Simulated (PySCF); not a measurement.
# CF2O: levels of theory

The task, for CF2O: compare levels of theory; the runs are relaxation, vibrations and intensities, relaxation with MP2, vibrations with MP2 and relaxation with CCSD(T).

Method: relaxation, HF, def2-tzvpp, and further levels as typed in the inputs, in PySCF 2.14.0.

1 further run of the same task is left out (it didn't finish).

### Step 1. Starting point

Bond lengths: C1–O2 1.170 Å, C1–F3 1.310 Å, C1–F4 1.310 Å. Angles: O2–C1–F3 126.0°, O2–C1–F4 126.0°, F3–C1–F4 108.0°.

Structure file:

```xyz
4

C     0.0000    0.0000    0.0000
O     0.0000    0.0000    1.1700
F     1.0600    0.0000   -0.7700
F    -1.0600    0.0000   -0.7700
```

### Step 2. Relaxation: CF2O

The input, run.py:

```python
from pyscf import gto, scf
from pyscf.geomopt.geometric_solver import optimize
mol = gto.M(atom="mol.xyz", basis="def2-tzvpp", verbose=4)
mf = scf.RHF(mol).run(conv_tol=1e-9)
m = optimize(mf, maxsteps=60)
print("optimised structure (A):")
for k in range(m.natm): print(m.atom_symbol(k), *(f"{x:.8f}" for x in m.atom_coords(unit="A")[k]))
```

Started as:

```bash
python run.py
```

The log of the run:

```text
[INPUT] num. atoms = 4
[INPUT] num. electrons = 32
[INPUT] charge = 0
[INPUT] spin (= nelec alpha-beta = 2S) = 0
[INPUT] symmetry False subgroup None
[INPUT] Mole.unit = angstrom
[INPUT] Symbol           X                Y                Z      unit          X                Y                Z       unit  Magmom
[INPUT]  1 C      0.000000000000   0.000000000000   0.000000000000 AA    0.000000000000   0.000000000000   0.000000000000 Bohr   0.0
[INPUT]  2 O      0.000000000000   0.000000000000   1.170000000000 AA    0.000000000000   0.000000000000   2.210979565741 Bohr   0.0
[INPUT]  3 F      1.060000000000   0.000000000000  -0.770000000000 AA    2.003109692039   0.000000000000  -1.455089115915 Bohr   0.0
[INPUT]  4 F     -1.060000000000   0.000000000000  -0.770000000000 AA   -2.003109692039   0.000000000000  -1.455089115915 Bohr   0.0

nuclear repulsion = 120.019525223498
number of shells = 44
number of NR pGTOs = 184
number of NR cGTOs = 124
basis = def2-tzvpp
ecp = {}

******** <class 'pyscf.scf.hf.RHF'> ********
method = RHF
initial guess = minao
damping factor = 0
level_shift factor = 0
DIIS = <class 'pyscf.scf.diis.CDIIS'>
diis_start_cycle = 1
diis_space = 8
diis_damp = 0
SCF conv_tol = 1e-09
SCF conv_tol_grad = None
SCF max_cycles = 50
direct_scf = True
direct_scf_tol = 1e-13
Set gradient conv threshold to 3.16228e-05
Initial guess from minao.
init E= -312.475520484385
  HOMO = -0.480801915813768  LUMO = 0.103380123038133  gap/eV = 15.89640
cycle= 1 E= -311.577775139451  delta_E= 0.898  |g|= 0.964  |ddm|= 1.75
  HOMO = -0.509729782480363  LUMO = 0.0613700110597577  gap/eV = 15.54042
cycle= 2 E= -311.678487158336  delta_E= -0.101  |g|= 0.69  |ddm|= 0.762
  HOMO = -0.570410548935403  LUMO = 0.13859814591363  gap/eV = 19.29311
cycle= 3 E= -311.752737278571  delta_E= -0.0743  |g|= 0.0685  |ddm|= 0.293
  HOMO = -0.547177123516498  LUMO = 0.159136044779336  gap/eV = 19.21976
cycle= 4 E= -311.754009992601  delta_E= -0.00127  |g|= 0.0311  |ddm|= 0.0522
  HOMO = -0.554757216083374  LUMO = 0.159297008944121  gap/eV = 19.43041
cycle= 5 E= -311.754329315592  delta_E= -0.000319  |g|= 0.0105  |ddm|= 0.0266
  HOMO = -0.556316246306917  LUMO = 0.15889828832091  gap/eV = 19.46198
cycle= 6 E= -311.754387058484  delta_E= -5.77e-05  |g|= 0.00508  |ddm|= 0.0102
  HOMO = -0.557205019620942  LUMO = 0.159056907231509  gap/eV = 19.49048
cycle= 7 E= -311.754404516436  delta_E= -1.75e-05  |g|= 0.00117  |ddm|= 0.00764
  HOMO = -0.557490917186058  LUMO = 0.159107720084078  gap/eV = 19.49964
cycle= 8 E= -311.754405438356  delta_E= -9.22e-07  |g|= 0.000206  |ddm|= 0.00186
  HOMO = -0.55752460816494  LUMO = 0.159113722750295  gap/eV = 19.50072
cycle= 9 E= -311.754405461675  delta_E= -2.33e-08  |g|= 4.43e-05  |ddm|= 0.000272
  HOMO = -0.557531172326127  LUMO = 0.15911295703941  gap/eV = 19.50088
cycle= 10 E= -311.754405462764  delta_E= -1.09e-09  |g|= 8.35e-06  |ddm|= 5.75e-05
  HOMO = -0.557533097080968  LUMO = 0.15911306210299  gap/eV = 19.50094
cycle= 11 E= -311.754405462799  delta_E= -3.58e-11  |g|= 2.07e-06  |ddm|= 1.16e-05
  HOMO = -0.557533026321239  LUMO = 0.159112988600623  gap/eV = 19.50093
Extra cycle  E= -311.7544054628  delta_E= -8.53e-13  |g|= 1.11e-06  |ddm|= 1.58e-06
converged SCF energy = -311.7544054628
Create scanner for <class 'pyscf.grad.rhf.Gradients'>
Create scanner for <class 'pyscf.scf.hf.RHF'>

Geometry optimization cycle 1
Cartesian coordinates (Angstrom)
 Atom        New coordinates             dX        dY        dZ
   C   0.000000   0.000000   0.000000    0.000000  0.000000  0.000000
   O   0.000000   0.000000   1.170000    0.000000  0.000000  0.000000
   F   1.060000   0.000000  -0.770000    0.000000  0.000000  0.000000
   F  -1.060000   0.000000  -0.770000    0.000000  0.000000  0.000000

WARN: Mole.unit (angstrom) is changed to Bohr

New geometry
   1 C      0.000000000000   0.000000000000   0.000000000000 AA    0.000000000000   0.000000000000   0.000000000000 Bohr
   2 O      0.000000000000   0.000000000000   1.170000000000 AA    0.000000000000   0.000000000000   2.210979565741 Bohr
   3 F      1.060000000000   0.000000000000  -0.770000000000 AA    2.003109692039   0.000000000000  -1.455089115915 Bohr
   4 F     -1.060000000000   0.000000000000  -0.770000000000 AA   -2.003109692039   0.000000000000  -1.455089115915 Bohr

******** <class 'pyscf.scf.hf.RHF_Scanner'> ********
method = RHF_Scanner
initial guess = minao
damping factor = 0
level_shift factor = 0
DIIS = <class 'pyscf.scf.diis.CDIIS'>
diis_start_cycle = 1
diis_space = 8
diis_damp = 0
SCF conv_tol = 1e-09
SCF conv_tol_grad = None
SCF max_cycles = 50
direct_scf = True
direct_scf_tol = 1e-13
Set gradient conv threshold to 3.16228e-05
init E= -311.7544054628
  HOMO = -0.557533269675211  LUMO = 0.159113046338375  gap/eV = 19.50094
cycle= 1 E= -311.754405462801  delta_E= -1.31e-12  |g|= 7.75e-07  |ddm|= 8.11e-07
  HOMO = -0.557533091887651  LUMO = 0.159113018067818  gap/eV = 19.50093
Extra cycle  E= -311.754405462801  delta_E= 7.39e-13  |g|= 5.36e-07  |ddm|= 5.32e-07
converged SCF energy = -311.754405462801

******** <class 'pyscf.grad.rhf.Gradients_Scanner'> for <class 'pyscf.scf.hf.RHF_Scanner'> ********
unit = Eh/Bohr
--------------- RHF_Scanner gradients ---------------
         x                y                z
0 C    -0.0000000000     0.0000000000    -0.0124047668
1 O    -0.0000000000     0.0000000000     0.0505861720
2 F     0.0262056861    -0.0000000000    -0.0190907026
3 F    -0.0262056861    -0.0000000000    -0.0190907026
----------------------------------------------
cycle 1: E = -311.754405463  dE = -311.754  norm(grad) = 0.0693918

Geometry optimization cycle 2
Cartesian coordinates (Angstrom)
 Atom        New coordinates             dX        dY        dZ
   C  -0.000069  -0.000000  -0.002426   -0.000069 -0.000000 -0.002426
   O   0.000104  -0.000000   1.145535    0.000104 -0.000000 -0.024465
   F   1.038609   0.000000  -0.756484   -0.021391  0.000000  0.013516
   F  -1.038645   0.000000  -0.756625    0.021355  0.000000  0.013375
New geometry
   1 C     -0.000068756410  -0.000000000000  -0.002426471227 AA   -0.000129930784  -0.000000000000  -0.004585366068 Bohr
   2 O      0.000104142456  -0.000000000000   1.145535353132 AA    0.000196800719  -0.000000000000   2.164748083426 Bohr
   3 F      1.038609306056   0.000000000000  -0.756484113622 AA    1.962687138870   0.000000000000  -1.429547792329 Bohr
   4 F     -1.038644692102   0.000000000000  -0.756624768270 AA   -1.962754008806   0.000000000000  -1.429813591093 Bohr

******** <class 'pyscf.scf.hf.RHF_Scanner'> ********
method = RHF_Scanner
initial guess = minao
damping factor = 0
level_shift factor = 0
DIIS = <class 'pyscf.scf.diis.CDIIS'>
diis_start_cycle = 1
diis_space = 8
diis_damp = 0
SCF conv_tol = 1e-09
SCF conv_tol_grad = None
SCF max_cycles = 50
direct_scf = True
direct_scf_tol = 1e-13
Set gradient conv threshold to 3.16228e-05
init E= -311.838731889872
  HOMO = -0.54218853301522  LUMO = 0.17410170252687  gap/eV = 19.49125
cycle= 1 E= -311.75683601045  delta_E= 0.0819  |g|= 0.0349  |ddm|= 0.0528
  HOMO = -0.556653776733996  LUMO = 0.160908767618895  gap/eV = 19.52587
cycle= 2 E= -311.757016777799  delta_E= -0.000181  |g|= 0.0175  |ddm|= 0.0255
  HOMO = -0.5567370522649  LUMO = 0.162248728381593  gap/eV = 19.56460
cycle= 3 E= -311.757065938909  delta_E= -4.92e-05  |g|= 0.00366  |ddm|= 0.0084
  HOMO = -0.55551608331085  LUMO = 0.162393090058303  gap/eV = 19.53530
cycle= 4 E= -311.757068873953  delta_E= -2.94e-06  |g|= 0.00127  |ddm|= 0.00209
  HOMO = -0.555819593155367  LUMO = 0.162368817536123  gap/eV = 19.54290
cycle= 5 E= -311.757069408355  delta_E= -5.34e-07  |g|= 0.000307  |ddm|= 0.00104
  HOMO = -0.555823182710962  LUMO = 0.162360550891732  gap/eV = 19.54277
cycle= 6 E= -311.7570694331  delta_E= -2.47e-08  |g|= 0.000128  |ddm|= 0.00023
  HOMO = -0.555840538125068  LUMO = 0.162360700461643  gap/eV = 19.54325
cycle= 7 E= -311.757069437564  delta_E= -4.46e-09  |g|= 1.95e-05  |ddm|= 0.000106
  HOMO = -0.555842925371587  LUMO = 0.162360882435844  gap/eV = 19.54332
cycle= 8 E= -311.757069437728  delta_E= -1.64e-10  |g|= 3.1e-06  |ddm|= 2.7e-05
  HOMO = -0.55584291741672  LUMO = 0.162361161936551  gap/eV = 19.54333
Extra cycle  E= -311.757069437732  delta_E= -4.32e-12  |g|= 1.28e-06  |ddm|= 3.45e-06
converged SCF energy = -311.757069437732

******** <class 'pyscf.grad.rhf.Gradients_Scanner'> for <class 'pyscf.scf.hf.RHF_Scanner'> ********
unit = Eh/Bohr
--------------- RHF_Scanner gradients ---------------
         x                y                z
0 C    -0.0000584173    -0.0000000000     0.0067916384
1 O     0.0000613145     0.0000000000    -0.0048143744
2 F    -0.0006574377     0.0000000000    -0.0009532892
3 F     0.0006545405     0.0000000000    -0.0010239748
----------------------------------------------
cycle 2: E = -311.757069438  dE = -0.00266397  norm(grad) = 0.00849292

Geometry optimization cycle 3
Cartesian coordinates (Angstrom)
 Atom        New coordinates             dX        dY        dZ
   C  -0.001617   0.000000  -0.005781   -0.001548  0.000000 -0.003354
   O   0.002442  -0.000000   1.144031    0.002338 -0.000000 -0.001504
   F   1.042090  -0.000000  -0.752478    0.003481 -0.000000  0.004007
   F  -1.042916   0.000000  -0.755773   -0.004271  0.000000  0.000852
New geometry
   1 C     -0.001616819601   0.000000000000  -0.005780814291 AA   -0.003055346239   0.000000000000  -0.010924155786 Bohr
   2 O      0.002442193666  -0.000000000000   1.144031053262 AA    0.004615077171  -0.000000000000   2.161905368663 Bohr
   3 F      1.042090157794  -0.000000000000  -0.752477585774 AA    1.969264995335  -0.000000000000  -1.421976551986 Bohr
   4 F     -1.042915531860   0.000000000000  -0.755772653187 AA   -1.970824726270   0.000000000000  -1.428203326960 Bohr

******** <class 'pyscf.scf.hf.RHF_Scanner'> ********
method = RHF_Scanner
initial guess = minao
damping factor = 0
level_shift factor = 0
DIIS = <class 'pyscf.scf.diis.CDIIS'>
diis_start_cycle = 1
diis_space = 8
diis_damp = 0
SCF conv_tol = 1e-09
SCF conv_tol_grad = None
SCF max_cycles = 50
direct_scf = True
direct_scf_tol = 1e-13
Set gradient conv threshold to 3.16228e-05
init E= -311.754454718843
  HOMO = -0.555691214700791  LUMO = 0.161663807069781  gap/eV = 19.52022
cycle= 1 E= -311.75706437591  delta_E= -0.00261  |g|= 0.00566  |ddm|= 0.00992
  HOMO = -0.553784838545308  LUMO = 0.162255945688373  gap/eV = 19.48446
cycle= 2 E= -311.757070820924  delta_E= -6.45e-06  |g|= 0.00372  |ddm|= 0.0046
  HOMO = -0.554687733021891  LUMO = 0.162248852726893  gap/eV = 19.50884
cycle= 3 E= -311.757073041035  delta_E= -2.22e-06  |g|= 0.000886  |ddm|= 0.0016
  HOMO = -0.554777790972041  LUMO = 0.162220476896616  gap/eV = 19.51052
cycle= 4 E= -311.757073404509  delta_E= -3.63e-07  |g|= 0.000242  |ddm|= 0.00109
  HOMO = -0.554782040502996  LUMO = 0.162236499165585  gap/eV = 19.51107
cycle= 5 E= -311.757073423634  delta_E= -1.91e-08  |g|= 7.44e-05  |ddm|= 0.000249
  HOMO = -0.554773489078386  LUMO = 0.162235669405816  gap/eV = 19.51081
cycle= 6 E= -311.757073424912  delta_E= -1.28e-09  |g|= 1.92e-05  |ddm|= 5.52e-05
  HOMO = -0.55477797856742  LUMO = 0.162235308670895  gap/eV = 19.51093
cycle= 7 E= -311.757073425018  delta_E= -1.06e-10  |g|= 4.88e-06  |ddm|= 1.75e-05
  HOMO = -0.554778349863322  LUMO = 0.16223563546257  gap/eV = 19.51094
Extra cycle  E= -311.757073425027  delta_E= -8.53e-12  |g|= 2.19e-06  |ddm|= 4.54e-06
converged SCF energy = -311.757073425027

******** <class 'pyscf.grad.rhf.Gradients_Scanner'> for <class 'pyscf.scf.hf.RHF_Scanner'> ********
unit = Eh/Bohr
--------------- RHF_Scanner gradients ---------------
         x                y                z
0 C    -0.0013951914     0.0000000000     0.0006935036
1 O     0.0014551777    -0.0000000000    -0.0016232214
2 F     0.0012903687    -0.0000000000     0.0012936809
3 F    -0.0013503550    -0.0000000000    -0.0003639630
----------------------------------------------
cycle 3: E = -311.757073425  dE = -3.98729e-06  norm(grad) = 0.00353192

Geometry optimization cycle 4
Cartesian coordinates (Angstrom)
 Atom        New coordinates             dX        dY        dZ
   C  -0.000237   0.000000  -0.005267    0.001379 -0.000000  0.000513
   O   0.000164  -0.000000   1.145349   -0.002278  0.000000  0.001318
   F   1.041191  -0.000000  -0.754977   -0.000899  0.000000 -0.002500
   F  -1.041118   0.000000  -0.755104    0.001798  0.000000  0.000669
New geometry
   1 C     -0.000237348794   0.000000000000  -0.005267381943 AA   -0.000448524216   0.000000000000  -0.009953909265 Bohr
   2 O      0.000163777248  -0.000000000000   1.145349017102 AA    0.000309494144  -0.000000000000   2.164395959363 Bohr
   3 F      1.041191416940  -0.000000000000  -0.754977487176 AA    1.967566621264  -0.000000000000  -1.426700680975 Bohr
   4 F     -1.041117845396   0.000000000000  -0.755104147974 AA   -1.967427591195   0.000000000000  -1.426940035193 Bohr

******** <class 'pyscf.scf.hf.RHF_Scanner'> ********
method = RHF_Scanner
initial guess = minao
damping factor = 0
level_shift factor = 0
DIIS = <class 'pyscf.scf.diis.CDIIS'>
diis_start_cycle = 1
diis_space = 8
diis_damp = 0
SCF conv_tol = 1e-09
SCF conv_tol_grad = None
SCF max_cycles = 50
direct_scf = True
direct_scf_tol = 1e-13
Set gradient conv threshold to 3.16228e-05
init E= -311.756500408946
  HOMO = -0.555084391965478  LUMO = 0.162138722945663  gap/eV = 19.51664
cycle= 1 E= -311.757087211859  delta_E= -0.000587  |g|= 0.00198  |ddm|= 0.00534
  HOMO = -0.554798998599375  LUMO = 0.162273921677525  gap/eV = 19.51255
cycle= 2 E= -311.757088360957  delta_E= -1.15e-06  |g|= 0.000919  |ddm|= 0.00162
  HOMO = -0.554803888531141  LUMO = 0.162260895486337  gap/eV = 19.51233
cycle= 3 E= -311.757088554506  delta_E= -1.94e-07  |g|= 0.000417  |ddm|= 0.000598
  HOMO = -0.554794330141905  LUMO = 0.162259438165164  gap/eV = 19.51203
cycle= 4 E= -311.757088610651  delta_E= -5.61e-08  |g|= 6.07e-05  |ddm|= 0.000435
  HOMO = -0.554779529128732  LUMO = 0.162261538776907  gap/eV = 19.51168
cycle= 5 E= -311.757088612335  delta_E= -1.68e-09  |g|= 1.59e-05  |ddm|= 7.82e-05
  HOMO = -0.554781459324667  LUMO = 0.162260794557129  gap/eV = 19.51171
cycle= 6 E= -311.757088612449  delta_E= -1.14e-10  |g|= 5.49e-06  |ddm|= 1.85e-05
  HOMO = -0.554779396962323  LUMO = 0.162260869816246  gap/eV = 19.51166
Extra cycle  E= -311.757088612458  delta_E= -8.53e-12  |g|= 2.8e-06  |ddm|= 4.9e-06
converged SCF energy = -311.757088612458

******** <class 'pyscf.grad.rhf.Gradients_Scanner'> for <class 'pyscf.scf.hf.RHF_Scanner'> ********
unit = Eh/Bohr
--------------- RHF_Scanner gradients ---------------
         x                y                z
0 C    -0.0003666985     0.0000000000    -0.0004344356
1 O     0.0001138238    -0.0000000000     0.0003432327
2 F     0.0007091535    -0.0000000000     0.0000172565
3 F    -0.0004562788    -0.0000000000     0.0000739465
----------------------------------------------
cycle 4: E = -311.757088612  dE = -1.51874e-05  norm(grad) = 0.00108205

Geometry optimization cycle 5
Cartesian coordinates (Angstrom)
 Atom        New coordinates             dX        dY        dZ
   C  -0.000143  -0.000000  -0.004670    0.000094 -0.000000  0.000598
   O   0.000194   0.000000   1.145684    0.000030  0.000000  0.000335
   F   1.039980   0.000000  -0.755374   -0.001211  0.000000 -0.000397
   F  -1.040030   0.000000  -0.755640    0.001087  0.000000 -0.000536
New geometry
   1 C     -0.000143471833  -0.000000000000  -0.004669659299 AA   -0.000271122470  -0.000000000000  -0.008824377171 Bohr
   2 O      0.000193912037   0.000000000000   1.145684181024 AA    0.000366440643   0.000000000000   2.165029327383 Bohr
   3 F      1.039980000843   0.000000000000  -0.755374412367 AA    1.965277376617   0.000000000000  -1.427450760878 Bohr
   4 F     -1.040030441047   0.000000000000  -0.755640109356 AA   -1.965372694789   0.000000000000  -1.427952855419 Bohr

******** <class 'pyscf.scf.hf.RHF_Scanner'> ********
method = RHF_Scanner
initial guess = minao
damping factor = 0
level_shift factor = 0
DIIS = <class 'pyscf.scf.diis.CDIIS'>
diis_start_cycle = 1
diis_space = 8
diis_damp = 0
SCF conv_tol = 1e-09
SCF conv_tol_grad = None
SCF max_cycles = 50
direct_scf = True
direct_scf_tol = 1e-13
Set gradient conv threshold to 3.16228e-05
init E= -311.758115105735
  HOMO = -0.554732892858623  LUMO = 0.16247780059983  gap/eV = 19.51630
cycle= 1 E= -311.757089157903  delta_E= 0.00103  |g|= 0.000968  |ddm|= 0.00195
  HOMO = -0.555063675362568  LUMO = 0.162300852027223  gap/eV = 19.52048
cycle= 2 E= -311.75708939675  delta_E= -2.39e-07  |g|= 0.00054  |ddm|= 0.000779
  HOMO = -0.55492196280183  LUMO = 0.16231309486464  gap/eV = 19.51696
cycle= 3 E= -311.757089450483  delta_E= -5.37e-08  |g|= 0.000184  |ddm|= 0.000267
  HOMO = -0.554910972854361  LUMO = 0.162318586125179  gap/eV = 19.51681
cycle= 4 E= -311.75708946505  delta_E= -1.46e-08  |g|= 5.07e-05  |ddm|= 0.000217
  HOMO = -0.554909568076372  LUMO = 0.162314565585875  gap/eV = 19.51666
cycle= 5 E= -311.757089465785  delta_E= -7.35e-10  |g|= 1.2e-05  |ddm|= 4.7e-05
  HOMO = -0.554912468584323  LUMO = 0.162314762755437  gap/eV = 19.51675
Extra cycle  E= -311.75708946581  delta_E= -2.55e-11  |g|= 8.41e-06  |ddm|= 9.85e-06
converged SCF energy = -311.75708946581

******** <class 'pyscf.grad.rhf.Gradients_Scanner'> for <class 'pyscf.scf.hf.RHF_Scanner'> ********
unit = Eh/Bohr
--------------- RHF_Scanner gradients ---------------
         x                y                z
0 C    -0.0001388811    -0.0000000000     0.0003107928
1 O     0.0001194701     0.0000000000    -0.0001540808
2 F    -0.0001958646     0.0000000000    -0.0000192908
3 F     0.0002152756     0.0000000000    -0.0001374212
----------------------------------------------
cycle 5: E = -311.757089466  dE = -8.53353e-07  norm(grad) = 0.000507797
optimised structure (A):
C -0.00014347 -0.00000000 -0.00466966
O 0.00019391 0.00000000 1.14568418
F 1.03998000 0.00000000 -0.75537441
F -1.04003044 0.00000000 -0.75564011
```

Run time: 27 s. Hardware: 4 threads of AMD EPYC 7R43 (Zen 3), shared host.

[end of part 1 of 4]
